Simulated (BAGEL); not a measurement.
# A workflow on singlet CH4N+

Aim: a single-point energy (singlet CH4N+, HF/3-21G), then energy and gradient (doublet CH4N, CASSCF(3,3)/3-21G) of CH4N. 

The results are computed with BAGEL 1.2.2.

1 further run of the same task is left out (it didn't finish).

**1. Starting point**

The species is CH4N+ (6 atoms), meant as a singlet with charge +1. SMILES of the parent species: `[CH2]N`. The C1–H4 distance was set to 1.622 Å, away from the relaxed value. That shape belongs to the parent species and isn't relaxed for this state. At this shape a bond of the SMILES string is far longer than usual.

Bond lengths: C1–N2 1.386 Å, C1–H3 1.082 Å, N2–H5 1.008 Å, N2–H6 1.008 Å. Angles: C1–N2–H5 115.5°, C1–N2–H6 115.5°, N2–C1–H3 116.9°, H5–N2–H6 111.4°. A long bond or contact: C1–H4 1.622 Å.

**2. A single-point energy at HF/3-21G (density fitting with svp-jkfit) (run 1)**

Contents of job.json:

```json
{ "bagel" : [

{
  "title" : "molecule",
  "basis" : "3-21g",
  "df_basis" : "svp-jkfit",
  "angstrom" : "true",
  "geometry" : [
    { "atom" : "C", "xyz" : [   -0.617458,   -0.150639,   -0.031296 ] },
    { "atom" : "N", "xyz" : [    0.070842,    0.965161,    0.418204 ] },
    { "atom" : "H", "xyz" : [   -1.583058,   -0.342239,    0.416704 ] },
    { "atom" : "H", "xyz" : [    0.275200,   -1.412900,   -0.523600 ] },
    { "atom" : "H", "xyz" : [    0.902842,    1.199361,   -0.100296 ] },
    { "atom" : "H", "xyz" : [   -0.494058,    1.781061,    0.594504 ] }
  ]
},
{ "title" : "hf", "charge" : 1 },
{ "title" : "print", "file" : "orbitals.molden", "orbitals" : "true" }

]}
```

Command:

```
$ BAGEL_NUM_THREADS=1 BAGEL job.json > job.out
```

The log of the run:

```text
* using 1 threads per process

  ===============================================================
  ===============================================================

  *** Geometry ***

  { "atom" : "C", "xyz" : [     -1.166827,     -0.284666,     -0.059141 ] },
  { "atom" : "N", "xyz" : [      0.133872,      1.823890,      0.790291 ] },
  { "atom" : "H", "xyz" : [     -2.991546,     -0.646738,      0.787456 ] },
  { "atom" : "H", "xyz" : [      0.520053,     -2.669994,     -0.989461 ] },
  { "atom" : "H", "xyz" : [      1.706124,      2.266464,     -0.189532 ] },
  { "atom" : "H", "xyz" : [     -0.933634,      3.365718,      1.123450 ] },

  Number of auxiliary basis functions:      224

  Since a DF basis is specified, we compute 2- and 3-index integrals:
    o Being stored without compression. Storage requirement is 0.001 GB

  Number of basis functions:       26
  Number of electrons      :       17

    * METHOD: MOLECULE                             0.04

  *** RHF ***

  === Nuclear Repulsion ===
    35.8914911229

      * DIIS with orbital gradients will be used.

  === RHF iteration (3-21g) ===
      0        -93.67821522          0.02969507           0.00
      1        -93.72032310          0.01900444           0.00
      2        -93.73562629          0.00328175           0.00
      3        -93.73638949          0.00061520           0.00
      4        -93.73641903          0.00021447           0.00
      5        -93.73642565          0.00006949           0.00
      6        -93.73642644          0.00002343           0.00
      7        -93.73642653          0.00000356           0.00
      8        -93.73642653          0.00000173           0.00
      9        -93.73642653          0.00000062           0.00
     10        -93.73642653          0.00000019           0.00
     11        -93.73642653          0.00000009           0.00
     12        -93.73642653          0.00000002           0.00
     13        -93.73642653          0.00000001           0.00
    * SCF iteration converged.

    * Permanent dipole moment:
           (    0.132407,     0.259481,     0.489088) a.u.

    * METHOD: HF                                   0.06

    * METHOD: PRINT                                0.00

  ===============================================================
```

Wall time 0.22 s (1 thread of Arm Neoverse V1, shared host).

**3. Doublet neutral CH4N: energy and forces at CASSCF(3,3)/3-21G (density fitting with svp-jkfit) (run 2)**

Contents of casscf.json:

```json
{ "bagel": [

{
  "title": "molecule",
  "basis": "3-21g",
  "df_basis": "svp-jkfit",
  "angstrom": "true",
  "geometry": [
    { "atom": "C", "xyz": [   -0.617458,   -0.150639,   -0.031296 ] },
    { "atom": "N", "xyz": [    0.070842,    0.965161,    0.418204 ] },
    { "atom": "H", "xyz": [   -1.583058,   -0.342239,    0.416704 ] },
    { "atom": "H", "xyz": [    0.275200,   -1.412900,   -0.523600 ] },
    { "atom": "H", "xyz": [    0.902842,    1.199361,   -0.100296 ] },
    { "atom": "H", "xyz": [   -0.494058,    1.781061,    0.594504 ] }
  ]
},
{
  "title": "hf",
  "charge": 1
},
{
  "title": "force",
  "method": [
    {
      "title": "casscf",
      "nstate": 1,
      "nact": 3,
      "nclosed": 7,
      "nspin": 1,
      "active": [8, 9, 10],
      "maxiter": 200,
      "natocc": "true"
    }
  ]
}

]}
```

Command:

```
$ BAGEL_NUM_THREADS=1 BAGEL casscf.json > casscf.out
```

The log of the run:

```text
* using 1 threads per process

  ===============================================================
  ===============================================================

  *** Geometry ***

  { "atom" : "C", "xyz" : [     -1.166827,     -0.284666,     -0.059141 ] },
  { "atom" : "N", "xyz" : [      0.133872,      1.823890,      0.790291 ] },
  { "atom" : "H", "xyz" : [     -2.991546,     -0.646738,      0.787456 ] },
  { "atom" : "H", "xyz" : [      0.520053,     -2.669994,     -0.989461 ] },
  { "atom" : "H", "xyz" : [      1.706124,      2.266464,     -0.189532 ] },
  { "atom" : "H", "xyz" : [     -0.933634,      3.365718,      1.123450 ] },

  Number of auxiliary basis functions:      224

  Since a DF basis is specified, we compute 2- and 3-index integrals:
    o Being stored without compression. Storage requirement is 0.001 GB

  Number of basis functions:       26
  Number of electrons      :       17

    * METHOD: MOLECULE                             0.04

  *** RHF ***

  === Nuclear Repulsion ===
    35.8914911229

      * DIIS with orbital gradients will be used.

  === RHF iteration (3-21g) ===
      0        -93.67821522          0.02969507           0.00
      1        -93.72032310          0.01900444           0.00
      2        -93.73562629          0.00328175           0.00
      3        -93.73638949          0.00061520           0.00
      4        -93.73641903          0.00021447           0.00
      5        -93.73642565          0.00006949           0.00
      6        -93.73642644          0.00002343           0.00
      7        -93.73642653          0.00000356           0.00
      8        -93.73642653          0.00000173           0.00
      9        -93.73642653          0.00000062           0.00
     10        -93.73642653          0.00000019           0.00
     11        -93.73642653          0.00000009           0.00
     12        -93.73642653          0.00000002           0.00
     13        -93.73642653          0.00000001           0.00
    * SCF iteration converged.

    * Permanent dipole moment:
           (    0.132407,     0.259481,     0.489088) a.u.

    * METHOD: HF                                   0.07

  The gradients will be computed analytically.
  ---------------------------
      CASSCF calculation
  ---------------------------

    ==== Active orbitals : =====
         Orbital 8
         Orbital 9
         Orbital 10
    ============================

    * nstate   :      1
    * nclosed  :      7
    * nact     :      3
    * nvirt    :     16
  === CASSCF iteration (3-21g) ===

    * Using the second-order algorithm

      0  0       -93.95243774     3.86e-02      0.00

      1  0       -94.00322364     5.95e-03      0.02

      2  0       -94.00857404     1.44e-03      0.02

      3  0       -94.00868765     3.46e-04      0.02

      4  0       -94.00869257     8.32e-05      0.02

      5  0       -94.00869285     2.03e-05      0.02

      6  0       -94.00869287     5.05e-06      0.02

      7  0       -94.00869287     1.27e-06      0.02

      8  0       -94.00869287     3.21e-07      0.01

      9  0       -94.00869287     8.17e-08      0.01

     10  0       -94.00869287     2.08e-08      0.01

     11  0       -94.00869287     5.32e-09      0.01

    * Second-order optimization converged. *

     guess   0:   closed 1..                  open .1.

  === FCI iteration ===

      0  0       -93.97125093     5.54e-02      0.00
      1  0       -94.00818649     4.47e-03      0.00
      2  0       -94.00864231     1.43e-03      0.00
      3  0       -94.00869140     2.43e-04      0.00
      4  0       -94.00869276     7.35e-05      0.00
      5  0       -94.00869286     2.57e-05      0.00
      6  0       -94.00869287     3.96e-06      0.00
      7  0 *     -94.00869287     9.61e-16      0.00

     * ci vector, state   0, <S^2> = 0.7500
       2a.    -0.9735545832
       .a2    -0.2019019421
       aba     0.0664594175
       a.2    -0.0556866321

  * Nuclear energy gradient

    o Atom   0
        x         -0.0196056180
        y          0.0601739667
        z          0.0320068743
    o Atom   1
        x         -0.0157816959
        y         -0.0167474645
        z          0.0050000122
    o Atom   2
        x         -0.0086657756
        y          0.0090305127
        z          0.0013752406
    o Atom   3
        x          0.0428258811
        y         -0.0596377404
        z         -0.0295071435
    o Atom   4
        x          0.0027059242
        y          0.0024249534
        z         -0.0056197253
    o Atom   5
        x         -0.0014787158
        y          0.0047557721
        z         -0.0032552583
  * Gradient computed with                              0.10

    * METHOD: FORCE                                0.27

  ===============================================================
```

Run time: 0.5 s. Hardware: 1 thread of Arm Neoverse V1, shared host.

**4. Summary of results**

| quantity | value |
| --- | --- |
| run 1, HF/3-21G: total energy | -93.73643 Eh |
| run 1, HF/3-21G: HOMO energy | -20.26 eV |
| run 1, HF/3-21G: LUMO energy | -5.07 eV |
| run 1, HF/3-21G: HOMO–LUMO gap | 15.18 eV |
| doublet neutral CH4N: total energy | -94.00869 Eh |
| doublet neutral CH4N: largest force on an atom | 4.069 eV/Å |
